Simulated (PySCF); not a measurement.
CH4O, triplet, at the geometry of the source list (a higher spin typed on purpose: for a closed-shell molecule this is an excited state). Base run: B3LYP/def2-SVP (PySCF).

Geometry (Å):
```xyz
6

C     -0.3629     0.0074     0.0172
O      0.9068    -0.4377    -0.3948
H     -0.4968    -0.0951     1.0994
H     -1.0898    -0.6237    -0.4902
H     -0.5383     1.0507    -0.2662
H      1.5810     0.0985     0.0346
```
Charge 0, spin multiplicity 3.
Orbitals are unrestricted.
All else is at PySCF's defaults.

Variants of this job, named by their change:

```
change                      E (Eh)  HOMO (eV)  dipole (D)  <S^2>  core-seconds (rough)
----------------------  ----------  ---------  ----------  -----  --------------------
base                    -115.37113      -1.07        3.01  2.003                     3
functional = pw6b95     -115.49174      -1.23        3.11  2.003                     5
functional = m062x      -115.29796      -1.97        3.22  2.003                     5
functional = lda,vwn    -114.43835      -0.55        2.64  2.001                     2
functional = blyp       -115.33186      -0.32        2.66  2.002                     3
functional = revpbe     -115.33859      -0.45        2.93  2.002                     2
functional = m06l       -115.33956      -0.29        3.25  2.004                     6
functional = scan       -115.32393      -0.61        3.24  2.005                     6
functional = pbe0       -115.23720      -1.29        3.23  2.004                     3
functional = bhandhlyp  -115.29806      -1.93        3.43  2.005                     4
functional = b97m_v     -115.33329      -0.40        2.83  2.004                    60
functional = mn12l      -115.22219      -0.11        2.98  2.004                     4
functional = lc_wpbe    -115.29414      -3.55        3.78  2.003                     5
```

Totals shift with the method and basis; they matter in differences.

Open shells are given as the SCF converged; they aren't shown to be the lowest states, and a large step between rows can be another state.
